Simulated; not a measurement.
`CCC(C)N` at its PBE0-D4/def2-TZVP geometry, where that method's forces vanish. The species carries charge 0 and has multiplicity 1.

```tsv
atom	x (Å)	y (Å)	z (Å)
C1	1.710	0.501	0.874
C2	0.334	-0.139	0.844
C3	-0.259	-0.278	-0.559
C4	-1.591	-1.004	-0.514
N5	-0.437	0.977	-1.277
H6	1.688	1.527	0.497
H7	2.108	0.541	1.890
H8	2.421	-0.063	0.263
H9	-0.363	0.444	1.460
H10	0.387	-1.134	1.301
H11	0.438	-0.880	-1.158
H12	-2.320	-0.429	0.067
H13	-1.492	-1.984	-0.042
H14	-1.991	-1.136	-1.520
H15	-1.074	1.581	-0.767
H16	0.440	1.475	-1.361
```

Task: For each bond, give half the difference of the two atoms' forces along it (eV/Å; positive pushes the atoms apart) under PBE-D4, r2SCAN-D4, B3LYP-D4, ωB97M-V in def2-TZVPP. (Estimate.)

Result: The calculation gave: 
```
  bond  length (Å)  PBE-D4  r2SCAN-D4  B3LYP-D4  ωB97M-V
 C1–C2       1.518   -0.01       0.10      0.18     0.19
 C1–H6       1.093    0.12      -0.03     -0.07    -0.08
 C1–H7       1.092    0.09      -0.04     -0.08    -0.08
 C1–H8       1.094    0.11      -0.03     -0.06    -0.07
 C2–C3       1.530    0.01       0.05      0.09     0.04
 C2–H9       1.098    0.12      -0.04     -0.10    -0.10
C2–H10       1.096    0.10      -0.05     -0.10    -0.10
 C3–N5       1.457    0.11       0.17      0.21     0.20
C3–H11       1.098    0.12      -0.06     -0.15    -0.16
C4–H12       1.095    0.11      -0.03     -0.06    -0.06
C4–H13       1.092    0.09      -0.04     -0.07    -0.07
C4–H14       1.091    0.09      -0.04     -0.08    -0.08
N5–H15       1.015    0.25       0.01     -0.04    -0.06
N5–H16       1.012    0.23      -0.01     -0.07    -0.07
```

B3LYP here is the variant with VWN-RPA as its local correlation; programs differ in this.

Program: an electronic-structure code.

Wall-clock times of runs on this molecule (16 atoms): PBE-D4/def2-TZVPP single point, 3.7 s; PBE0-D4/def2-TZVPP single point, 3.7 s; r2SCAN-D4/def2-TZVPP single point, 6.5 s; B97M-V/def2-TZVPP single point, 11 s; PBE0-D4/def2-TZVP relaxation, 31 s; PBE0-D4/def2-TZVP vibrational analysis, 4 min. They ran on 4 threads of Intel Xeon Platinum 8375C. The hosts were shared with other jobs. The program was a development build.
